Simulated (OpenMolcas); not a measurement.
# A workflow on OCS (carbonyl sulfide)

We compute a single-point energy (UHF/STO-3G), then a single-point energy (CASSCF(2,2)/STO-3G), then the energy (CASPT2(2,2)/STO-3G), then a single-point energy (SC-NEVPT2(2,2)/STO-3G), then a single-point energy (MRCI(2,2)/STO-3G) of OCS (carbonyl sulfide). 

The calculation is run with OpenMolcas 26.06.

3 further runs of the same task are left out: 1 for a known fault of the program, 1 that didn't finish, 1 set aside as unsound or not needed.

## Step 1: The structure to begin with

OCS has 3 atoms, charge 0, and is taken as a singlet. As SMILES, `O=C=S`. The O1–C2 distance was set to 2.881 Å, away from the relaxed value. At this shape a bond of the SMILES string is far longer than usual.

Bond lengths: C2–S3 1.558 Å.

## Step 2: A single-point energy at UHF/STO-3G (run 1)

struct.xyz

```xyz
3

O      2.159864     1.603324     1.363754
C      0.096740     0.071800     0.061080
S     -1.018720    -0.756210    -0.643230
```

step1.inp

```
>>> EXPORT MOLCAS_PRINT=2
&gateway
baslib
$CurrDir
coord
struct.xyz
basis
STO-3G
group
NoSym
&seward
&scf
uhf
scramble
0.25
prorbitals
1 1
```

The basis set STO-3G is read from a file made from the Basis Set Exchange's data (not shown).

On the command line:

```
$ export MOLCAS_MEM=1860
$ pymolcas step1.inp > step1.log
```

Log:

```text
--- Start Module: gateway ---
[...]
--- Stop Module: gateway /rc=_RC_ALL_IS_WELL_ ---
--- Start Module: seward ---
[...]
      Basis functions           19
--- Stop Module: seward /rc=_RC_ALL_IS_WELL_ ---
--- Start Module: scf ---
[...]
       Convergence after 101 Iterations
[...]
::    Total SCF energy                               -504.2264561024
[...]
      Total spin, S                                     0.6178854210
[...]
      Total electronic charge=   30.000000
      Total            charge=   -0.000000
[...]
      Dipole Moment (debye):
      Origin of the operator (angstrom)=    0.0523    0.0388    0.0330
                   X= -6.4184E-01               Y= -4.7659E-01               Z= -4.0534E-01           Total=  8.9633E-01
      Quadrupole Moment (debye*angstrom):
[...]
--- Stop Module: scf /rc=_RC_ALL_IS_WELL_ ---
[...]
```

Wall time 3.9 s (1 thread of Arm Neoverse V1, shared host); peak memory 0.37 GiB.

## Step 3: The energy at CASSCF(2,2)/STO-3G (run 2)

struct.xyz is that of step 2.

step2.inp

```
* COS CASSCF

&GATEWAY
  BasLib=$CurrDir
  Coord=struct.xyz
  Basis=STO-3G
  Group=NoSym

&SEWARD

&RASSCF
  FileOrb=$CurrDir/step1.UnaOrb
  Spin=1
  Nactel=2 0 0
  Inactive=14
  Ras2=2
  OrbListing=Nothing
```

The basis set STO-3G is read from a file made from the Basis Set Exchange's data (not shown).

On the command line:

```
$ export MOLCAS_MEM=1860
$ pymolcas step2.inp > step2.log
```

Log:

```text
--- Start Module: gateway ---
[...]
--- Stop Module: gateway /rc=_RC_ALL_IS_WELL_ ---
--- Start Module: seward ---
[...]
      Basis functions           19
--- Stop Module: seward /rc=_RC_ALL_IS_WELL_ ---
--- Start Module: rasscf ---
[...]
      Number of active orbitals                  2
[...]
      Spin quantum number                      0.0
[...]
      Active orbitals                            2
[...]
      Number of CSFs                             3
[...]
      Number of root(s) required                 1
[...]
      Convergence after  4 iterations
[...]
      printout of CI-coefficients larger than  0.05 for root  1
      energy=    -504.179208
      conf/sym  11     Coeff  Weight
             1  20  -0.73369 0.53830
             3  02   0.67949 0.46170
      Natural orbitals and occupation numbers for root  1
      sym 1:   1.076600   0.923400
      ************************************************************************************************************************
      *                                                    Final results                                                     *
[...]
::    RASSCF root number  1 Total energy:   -504.17920812
[...]
      Total electronic charge=   30.000000
      Total            charge=   -0.000000
[...]
      Dipole Moment (debye):
      Origin of the operator (angstrom)=    0.0523    0.0388    0.0330
                   X= -6.4889E-01               Y= -4.8174E-01               Z= -4.0975E-01           Total=  9.0611E-01
      Quadrupole Moment (debye*angstrom):
[...]
--- Stop Module: rasscf /rc=_RC_ALL_IS_WELL_ ---
[...]
```

It took 1.5 s on 1 thread of Arm Neoverse V1, shared host; peak memory 0.37 GiB.

## Step 4: A single-point energy at CASPT2(2,2)/STO-3G (run 3)

struct.xyz is that of step 3.

step3.input

```
* COS CASPT2

&GATEWAY
  BasLib=$CurrDir
  Coord=struct.xyz
  Basis=STO-3G
  Group=NoSym

&SEWARD

&RASSCF
  FileOrb=$CurrDir/step2.RasOrb
  Spin=1
  Nactel=2 0 0
  Inactive=14
  Ras2=2
  OrbListing=Nothing

&CASPT2
  Imaginary=0.1
  Frozen=7
```

The basis set STO-3G is read from a file made from the Basis Set Exchange's data (not shown).

On the command line:

```
$ export MOLCAS_MEM=1860
$ pymolcas step3.input > step3.log
```

Log:

```text
--- Start Module: gateway ---
[...]
--- Stop Module: gateway /rc=_RC_ALL_IS_WELL_ ---
[...]
      Basis functions           19
[...]
--- Start Module: rasscf ---
[...]
      Number of active orbitals                  2
[...]
      Spin quantum number                      0.0
[...]
      Active orbitals                            2
[...]
      Number of CSFs                             3
[...]
      Number of root(s) required                 1
[...]
      Convergence after  4 iterations
[...]
      printout of CI-coefficients larger than  0.05 for root  1
      energy=    -504.179208
      conf/sym  11     Coeff  Weight
             1  20  -0.73369 0.53830
             3  02   0.67948 0.46170
      Natural orbitals and occupation numbers for root  1
      sym 1:   1.076601   0.923399
      ************************************************************************************************************************
      *                                                    Final results                                                     *
[...]
::    RASSCF root number  1 Total energy:   -504.17920812
[...]
      Total electronic charge=   30.000000
      Total            charge=   -0.000000
[...]
      Dipole Moment (debye):
      Origin of the operator (angstrom)=    0.0523    0.0388    0.0330
                   X= -6.4895E-01               Y= -4.8175E-01               Z= -4.0977E-01           Total=  9.0616E-01
      Quadrupole Moment (debye*angstrom):
[...]
--- Stop Module: rasscf /rc=_RC_ALL_IS_WELL_ ---
--- Start Module: caspt2 ---
[...]
 ###    WARNING: User changed nr of frozen orbitals.                         ###
 ###############################################################################
[...]
      E2 (Variational):          -0.1265876358
      Total energy:            -504.3057957516
[...]
      Reference weight:           0.91926
[...]
::    CASPT2 Root  1     Total energy:   -504.30579575
[...]
--- Stop Module: caspt2 /rc=_RC_ALL_IS_WELL_ ---
[...]
```

Run time: 1.6 s. Hardware: 1 thread of Arm Neoverse V1, shared host; peak memory 0.37 GiB.

## Step 5: The energy at SC-NEVPT2(2,2)/STO-3G (run 4)

struct.xyz is that of step 4.

step4.inp

```
* COS NEVPT2

&GATEWAY
 BasLib=$CurrDir
 Coord=struct.xyz
 Basis=STO-3G
 Group=NoSym

&SEWARD

&RASSCF
 FileOrb=$CurrDir/step2.RasOrb
 Spin=1
 Nactel=2 0 0
 Inactive=14
 Ras2=2
 OrbListing=Nothing

&CASPT2
 SC-NEVPT2
 Frozen=7
```

The basis set STO-3G is read from a file made from the Basis Set Exchange's data (not shown).

On the command line:

```
$ export MOLCAS_MEM=1860
$ pymolcas step4.inp > step4.log
```

Log:

```text
--- Start Module: gateway ---
[...]
--- Stop Module: gateway /rc=_RC_ALL_IS_WELL_ ---
[...]
      Basis functions           19
[...]
--- Start Module: rasscf ---
[...]
      Number of active orbitals                  2
[...]
      Spin quantum number                      0.0
[...]
      Active orbitals                            2
[...]
      Number of CSFs                             3
[...]
      Number of root(s) required                 1
[...]
      Convergence after  4 iterations
[...]
      printout of CI-coefficients larger than  0.05 for root  1
      energy=    -504.179208
      conf/sym  11     Coeff  Weight
             1  20  -0.73369 0.53830
             3  02   0.67948 0.46170
      Natural orbitals and occupation numbers for root  1
      sym 1:   1.076601   0.923399
      ************************************************************************************************************************
      *                                                    Final results                                                     *
[...]
::    RASSCF root number  1 Total energy:   -504.17920812
[...]
      Total electronic charge=   30.000000
      Total            charge=   -0.000000
[...]
      Dipole Moment (debye):
      Origin of the operator (angstrom)=    0.0523    0.0388    0.0330
                   X= -6.4895E-01               Y= -4.8175E-01               Z= -4.0977E-01           Total=  9.0616E-01
      Quadrupole Moment (debye*angstrom):
[...]
--- Stop Module: rasscf /rc=_RC_ALL_IS_WELL_ ---
--- Start Module: caspt2 ---
[...]
 ###    WARNING: User changed nr of frozen orbitals.                         ###
 ###############################################################################
[...]
      E2 (Variational):          -0.1264966807
[...]
      E2 (Variational):          -0.1264966799
      Total energy:            -504.3057047957
[...]
      Reference weight:           0.91851
[...]
::    SC-NEVPT2 Root  1     Total energy:   -504.30570480
[...]
--- Stop Module: caspt2 /rc=_RC_ALL_IS_WELL_ ---
[...]
```

Wall time 1.6 s (1 thread of Arm Neoverse V1, shared host); peak memory 0.37 GiB.

## Step 6: A single-point energy at MRCI(2,2)/STO-3G (run 5)

struct.xyz is that of step 5.

step5.input

```
&GATEWAY
BasLib=$CurrDir
Coord=struct.xyz
Basis=STO-3G
Group=NoSym
&SEWARD
&RASSCF
FileOrb=$CurrDir/step2.RasOrb
Spin=1
Nactel=2 0 0
Inactive=14
Ras2=2
OrbListing=Nothing
&MOTRA
LumOrb
Frozen=7
&GUGA
Electrons=16
Spin=1
Inactive=7
Active=2
CIAll=1
&MRCI
SDCI
```

The basis set STO-3G is read from a file made from the Basis Set Exchange's data (not shown).

On the command line:

```
$ export MOLCAS_MEM=1860
$ pymolcas step5.input > step5.log
```

Log:

```text
--- Start Module: gateway ---
[...]
--- Stop Module: gateway /rc=_RC_ALL_IS_WELL_ ---
[...]
      Basis functions           19
[...]
      Number of active orbitals                  2
[...]
      Spin quantum number                      0.0
[...]
      Active orbitals                            2
[...]
      Number of CSFs                             3
[...]
      Number of root(s) required                 1
[...]
      Convergence after  4 iterations
[...]
      printout of CI-coefficients larger than  0.05 for root  1
      energy=    -504.179208
      conf/sym  11     Coeff  Weight
             1  20  -0.73369 0.53830
             3  02   0.67948 0.46170
      Natural orbitals and occupation numbers for root  1
      sym 1:   1.076601   0.923399
      ************************************************************************************************************************
      *                                                    Final results                                                     *
[...]
::    RASSCF root number  1 Total energy:   -504.17920812
[...]
      Dipole Moment (debye):
      Origin of the operator (angstrom)=    0.0523    0.0388    0.0330
                   X= -6.4895E-01               Y= -4.8175E-01               Z= -4.0977E-01           Total=  9.0616E-01
      Quadrupole Moment (debye*angstrom):
[...]
      *** WARNING: Default frozen orbitals is overwritten by user input.
      *** Default values:   7
[...]
--- Start Module: guga ---
[...]
--- Stop Module: guga /rc=_RC_ALL_IS_WELL_ ---
--- Start Module: mrci ---
[...]
       (But an ACPF correction will be computed)
       USE THE DEFAULT ACPF G-VALUE GFAC=  0.12500000000000000
[...]
                      CI ENERGY:  -504.30032621
[...]
                ACPF CORRECTION:    -0.01040806
[...]
      Total electronic charge=   30.000000
      Total            charge=   -0.000000
[...]
     ACPF CORRECTION:     -0.01040806
[...]
  CI State   1     Total energy:   -504.30032621     QDav:     -0.01204276     QACPF:     -0.01040806
[...]
--- Stop Module: mrci /rc=_RC_ALL_IS_WELL_ ---
[...]
```

It took 1.8 s on 1 thread of Arm Neoverse V1, shared host; peak memory 0.37 GiB.

## Step 7: Results

| quantity | value |
| --- | --- |
| run 1, UHF/STO-3G: total energy | -504.22646 Eh |
| run 1, UHF/STO-3G: dipole moment | 0.90 D |
| run 1, UHF/STO-3G: HOMO energy | -9.28 eV |
| run 1, UHF/STO-3G: LUMO energy | 6.64 eV |
| run 1, UHF/STO-3G: HOMO–LUMO gap | 15.92 eV |
| run 1, UHF/STO-3G: ⟨S²⟩ | 1.000 |
| run 2, CASSCF(2,2)/STO-3G: total energy | -504.17921 Eh |
| run 2, CASSCF(2,2)/STO-3G: dipole moment (CASSCF density) | 0.91 D |
| run 3, CASPT2(2,2)/STO-3G: total energy | -504.30580 Eh |
| run 3, CASPT2(2,2)/STO-3G: dipole moment (CASSCF density) | 0.91 D |
| run 4, SC-NEVPT2(2,2)/STO-3G: total energy | -504.30570 Eh |
| run 4, SC-NEVPT2(2,2)/STO-3G: dipole moment (CASSCF density) | 0.91 D |
| run 5, MRCI(2,2)/STO-3G: total energy | -504.30033 Eh |
| run 5, MRCI(2,2)/STO-3G: dipole moment (CASSCF density) | 0.91 D |

**Reading.** ⟨S²⟩ (run 1, UHF/STO-3G) is 1.00 where a pure singlet has 0.00: the reference is spin-contaminated. Mulliken charges (run 3, CASPT2(2,2)/STO-3G) of the CASSCF density run from -0.10 on C2 to +0.10 on S3; they depend strongly on the basis. Mulliken charges (run 4, SC-NEVPT2(2,2)/STO-3G) of the CASSCF density run from -0.10 on C2 to +0.10 on S3; they depend strongly on the basis.
